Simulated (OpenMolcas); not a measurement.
**[AlH4]− (SMILES [AlH4-]) at 3 levels**

Aim: a comparison of 3 runs (PBE/STO-3G, UPBE/STO-3G, CISD/STO-3G) of [AlH4]−. 

The results are computed with OpenMolcas 26.06.

## 1. Starting point

[AlH4]− has 5 atoms, charge -1, and is taken as a singlet. SMILES: `[AlH4-]`. The Al1–H4 distance was set to 2.848 Å, away from the relaxed value. At this shape a bond of the SMILES string is far longer than usual.

Bond lengths: Al1–H2 1.628 Å, Al1–H3 1.628 Å, Al1–H5 1.627 Å. Angles: H2–Al1–H3 109.4°, H2–Al1–H5 109.4°, H3–Al1–H5 109.4°.

## 2. The energy at PBE/STO-3G (run 1)

Contents of run.input:

```
* AlH4 Kohn-Sham DFT

&GATEWAY
 BASLIB=$CurrDir
 COORD
 5
 angstrom
 Al       0.152839       0.387938       1.146099
 H        1.596369      -0.116392       1.703589
 H       -1.030111      -0.216622       2.086309
 H       -0.203840      -0.517130      -1.530710
 H        0.096189       2.013728       1.183429
 BASIS=STO-3G
 GROUP=NoSym

&SEWARD
 GRIDINPUT
 Grid=UltraFine
 End of Grid

&SCF
 CHARGE=-1
 KSDFT=PBE
 THRESHOLDS=1e-10 1e-07 1e-07 1e-05
 PRORBITALS=1 1
```

The basis set STO-3G is read from a file made from the Basis Set Exchange's data (not shown).

On the command line:

```console
$ export MOLCAS_MEM=1860
$ pymolcas run.input > run.log
```

Standard output:

```text
--- Start Module: gateway ---
[...]
--- Stop Module: gateway /rc=_RC_ALL_IS_WELL_ ---
--- Start Module: seward ---
[...]
      Basis functions           13
--- Stop Module: seward /rc=_RC_ALL_IS_WELL_ ---
--- Start Module: scf ---
[...]
       Convergence after  17 Iterations
[...]
::    Total KS-DFT energy                            -241.4324992379
[...]
      Total spin, S                                     0.0000000000
[...]
      Total electronic charge=   18.000000
      Total            charge=   -1.000000
[...]
      Dipole Moment (debye):
      Origin of the operator (angstrom)=    0.1479    0.3753    1.1090
                   X=  4.7225E-01               Y=  1.1999E+00               Z=  3.5374E+00           Total=  3.7651E+00
      Center of Charge (angstrom)
[...]
--- Stop Module: scf /rc=_RC_ALL_IS_WELL_ ---
[...]
```

Wall time 4.5 s (1 thread of Arm Neoverse V2, shared host); peak memory 0.37 GiB.

## 3. A single-point energy at UPBE/STO-3G (run 2)

Contents of run.input:

```
&GATEWAY
  BasLib
  $CurrDir
  Coord
  5
  angstrom
  Al       0.152839       0.387938       1.146099
  H        1.596369      -0.116392       1.703589
  H       -1.030111      -0.216622       2.086309
  H       -0.203840      -0.517130      -1.530710
  H        0.096189       2.013728       1.183429
  Basis
  STO-3G
  Group
  NoSym

&SEWARD
  GridInput
  Grid=UltraFine
  End of Grid

&SCF
  UHF
  Charge
  -1
  KSDFT
  PBE
  Thresholds
  1e-10 1e-07 1e-07 1e-05
  Scramble
  0.25
  PrOrbitals
  1 1
```

The basis set STO-3G is read from a file made from the Basis Set Exchange's data (not shown).

On the command line:

```console
$ export MOLCAS_MEM=1860
$ pymolcas run.input > run.log
```

Standard output:

```text
--- Start Module: gateway ---
[...]
--- Stop Module: gateway /rc=_RC_ALL_IS_WELL_ ---
--- Start Module: seward ---
[...]
      Basis functions           13
--- Stop Module: seward /rc=_RC_ALL_IS_WELL_ ---
--- Start Module: scf ---
[...]
       Convergence after  22 Iterations
[...]
::    Total KS-DFT energy                            -241.4324992379
[...]
      Total spin, S                                    -0.0000000000
[...]
      Total electronic charge=   18.000000
      Total            charge=   -1.000000
[...]
      Dipole Moment (debye):
      Origin of the operator (angstrom)=    0.1479    0.3753    1.1090
                   X=  4.7225E-01               Y=  1.1999E+00               Z=  3.5374E+00           Total=  3.7651E+00
      Center of Charge (angstrom)
[...]
--- Stop Module: scf /rc=_RC_ALL_IS_WELL_ ---
[...]
```

Wall time 6.6 s (1 thread of Arm Neoverse V2, shared host); peak memory 0.37 GiB.

## 4. A single-point energy at CISD/STO-3G (run 3)

Contents of run.input:

```
* AlH4 CISD

&GATEWAY
  BASLIB=$CurrDir
  COORD
  5
  angstrom
  Al       0.152839       0.387938       1.146099
  H        1.596369      -0.116392       1.703589
  H       -1.030111      -0.216622       2.086309
  H       -0.203840      -0.517130      -1.530710
  H        0.096189       2.013728       1.183429
  BASIS=STO-3G
  GROUP=NoSym

&SEWARD

&SCF
  CHARGE=-1
  THRESHOLDS=1e-10 1e-07 1e-07 1e-05
  PRORBITALS=1 1

&MOTRA
  FROZEN=5

&GUGA
  ELECTRONS=8
  SPIN=1
  INACTIVE=4
  ACTIVE=0
  CIALL=1

&CPF
  SDCI
```

The basis set STO-3G is read from a file made from the Basis Set Exchange's data (not shown).

On the command line:

```console
$ export MOLCAS_MEM=1860
$ pymolcas run.input > run.log
```

Standard output:

```text
--- Start Module: gateway ---
[...]
--- Stop Module: gateway /rc=_RC_ALL_IS_WELL_ ---
[...]
      Basis functions           13
[...]
       Convergence after  12 Iterations
[...]
::    Total SCF energy                               -240.9475337064
[...]
      Total spin, S                                     0.0000000000
[...]
      *** WARNING: Default frozen orbitals is overwritten by user input.
      *** Default values:   2
[...]
--- Start Module: guga ---
[...]
--- Stop Module: guga /rc=_RC_ALL_IS_WELL_ ---
--- Start Module: cpf ---
[...]
      Active orbitals                            0       0
[...]
      Spin quantum number                      0.0
[...]
     FINAL CI ENERGY          -241.02639842
     FINAL CORRELATION ENERGY   -0.07886471  REFERENCE ENERGY    -240.94753371
[...]
     REL. CI ENERGY           -241.02639842
[...]
      Total electronic charge=   18.000000
      Total            charge=   -1.000000
[...]
      Dipole Moment (debye):
      Origin of the operator (angstrom)=    0.1479    0.3753    1.1090
                   X=  3.6437E-01               Y=  9.2619E-01               Z=  2.7269E+00           Total=  2.9029E+00
      Quadrupole Moment (debye*angstrom):
[...]
--- Stop Module: cpf /rc=_RC_ALL_IS_WELL_ ---
[...]
```

Wall time 1.5 s (1 thread of Arm Neoverse V2, shared host); peak memory 0.37 GiB.

## 5. Overview of the runs

| run | level | scramble | integration grid | energy (Eh) | HOMO energy (eV) | LUMO energy (eV) | HOMO–LUMO gap (eV) | wall time |
| --- | --- | --- | --- | --- | --- | --- | --- | --- |
| 1 | PBE/STO-3G | – | UltraFine | -241.432499 | 6.19 | 9.17 | 2.98 | 4.5 s |
| 2 | UPBE/STO-3G | 0.25 | UltraFine | -241.432499 | 6.19 | 9.17 | 2.98 | 6.6 s |
| 3 | CISD/STO-3G | – | – | -241.026398 | 3.26 | 13.29 | 10.03 | 1.5 s |

## 6. Outcome

| quantity | value |
| --- | --- |
| run 3: total energy | -241.02640 Eh |
| run 3: HOMO energy (Hartree–Fock orbitals) | 3.26 eV |
| run 3: LUMO energy (Hartree–Fock orbitals) | 13.29 eV |
| run 3: HOMO–LUMO gap (to an unbound level, set by the basis) | 10.03 eV |
| run 3: correlation energy (5 core orbitals frozen) | -78.9 mEh |

What this shows: In runs 1, 2, 3 the HOMO lies above zero, so the outermost electron may be held by the basis alone. In runs 1, 2, 3 the basis is minimal, so the values are rough. All runs together took 13 s, the longest 6.6 s.
